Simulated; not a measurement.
bcc Ba, treated with PBE (plane waves, PAW).

Settings: plane-wave cutoff 520 eV, 18×18×18 k mesh, Fermi–Dirac smearing of 0.035 eV width, scalar-relativistic PAW data made under PBE.

The elastic tensor was computed at the level's own relaxed cell. The volume below is that of the starting cell, before relaxation, and serves as an approximation to the relaxed one.

Hill averages of the elastic tensor: K = 8.8 GPa, G = 5.8 GPa. Volume 63.253 Å³/atom, mean atomic mass 137.327 u.

Question: Work out the density, the sound velocities of a polycrystal and the elastic Debye temperature from these moduli and this volume.

Answer: ρ = 1.66054 × 137.327/63.253 = 3.605 g/cm³. v_l = √[(K + 4G/3)/ρ] = 2.142 km/s and v_t = √(G/ρ) = 1.268 km/s. The mean follows from 3/v_m³ = 1/v_l³ + 2/v_t³: v_m = 1.405 km/s. Θ_D = (ħ/k_B) v_m (6π²/V)^(1/3) = 76.38 K Å s/km × 1.405 × 0.9783 Å⁻¹ = 105 K, counting all atoms of the cell.
